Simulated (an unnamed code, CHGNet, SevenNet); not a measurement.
# How the lattice parameter c of InSe (R3m, No. 160) moves with the method

No measured value is used here.

```csv
level (code),value (Å)
CHGNet 0.3.0,25.862
SevenNet-0,29.395
LDA (unnamed code),24.386
PBE (unnamed code),27.803
PBEsol (unnamed code),25.297
PBE-D3(BJ) (unnamed code),24.907
PBE-D4 (unnamed code),24.847
```

InSe is built of Se–In–In–Se layers held together by dispersion. SevenNet-0 keeps the layers and their stacking, but puts them further apart than any other level here. PBE without a dispersion term also leaves a wide gap between layers, which D3(BJ) or D4 closes up. The unnamed code's density-functional and Hartree–Fock values are scalar-relativistic unless marked +SOC, with PAW data made under PBE.

Machine-learned potentials (CHGNet 0.3.0, SevenNet-0) are trained on DFT data: a solid inside that data is no test of them.

The unnamed code is an electronic-structure program.
